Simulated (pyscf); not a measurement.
H₂N–AlH–NH₂ -> H₂N–NH–AlH₂, a concerted two-bond exchange (singlet surface; Al–N, H–N broken, N–N, Al–H formed). Optimised with ωB97X-D3(BJ)/def2-SVP in PySCF. MP2 and CC: frozen core, UHF for open shells. ΔMP2 is the change of the MP2 total energy from the triple- to the quadruple-zeta basis. Energies in eV from the reactant's lowest minimum found.

Small-basis levels: PySCF, no dispersion term, spherical d functions. 

Task: In single points B3LYP/6-31G* puts the saddle at 5.12 eV and the reaction energy at +2.44 eV. Should these be trusted to within a few kcal/mol? Compare with CCSD(T)/def2-TZVPP + ΔMP2(QZVPP).

Result: CCSD(T)/def2-TZVPP + ΔMP2(QZVPP) gives ΔE‡ = 5.58 eV and ΔE = +2.82 eV. B3LYP/6-31G* lies 0.46 eV under it in the barrier and 0.37 eV under it in the reaction energy, so on this step it does not agree with that level to within 0.13 eV. CCSD(T)/def2-TZVPP + ΔMP2(QZVPP) has limits of its own. What is counted as broken (Al–N) persists as a longer contact within the product molecule. The same reactants have a lower exit, to NH₂• + [H₂N–AlH]• (no saddle counted: cutting one bond costs +4.90 eV at ωB97M-D3(BJ), against +5.68 eV here). H₂N–NH–AlH₂ is closed by a dative Al–N contact. One saddle was located; it need not be the lowest between these sides. The saddle's closed-shell reference is unstable to symmetry breaking, so treat the single-reference barriers with care. The CCSD(T) − MP2 part came from the unnamed code, without density fitting, on the same reference. The largest closed-shell T1 diagnostic is 0.055, which may signal static correlation.
